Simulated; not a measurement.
Spin states of BH, started from a rough parent molecule geometry. Each multiplicity (1, 3) was relaxed separately, from its own PBE0/def2-TZVP geometry; that of the singlet:

```xyz
2

B      0.3221     0.1435    -0.5068
H     -0.3221    -0.1435     0.5068
```

Charge 0. Energies are electronic, without zero-point terms. Runs at multiplicity 5 are not shown (unconverged, doubtful or too high), so this orders the listed states alone. The multiplicity alone is fixed; the spatial state is the one that the search reached.

Results with frozen-core CCSD(T)/def2-TZVP (unrestricted):

| state | ΔE (kcal/mol) | <S²> of the reference | point group | bonding | Hessian |
|---|---|---|---|---|---|
| broken-symmetry M_S = 0 state | 0.0 | 0.47 | C∞v | same bonds | minimum |
| triplet | 29.9 | 2.00 | C∞v | same bonds | minimum |

- broken-symmetry M_S = 0 state: Bonds (Å): B1–H2 1.236.
- triplet: Bond lengths (Å): B1–H2 1.195.

broken-symmetry M_S = 0 state: With <S²> = 0.47 for the reference, this M_S = 0 solution mixes singlet and triplet and is not a pure singlet.
broken-symmetry M_S = 0 state: The T1 diagnostic is 0.156, a warning sign for a single-reference method.
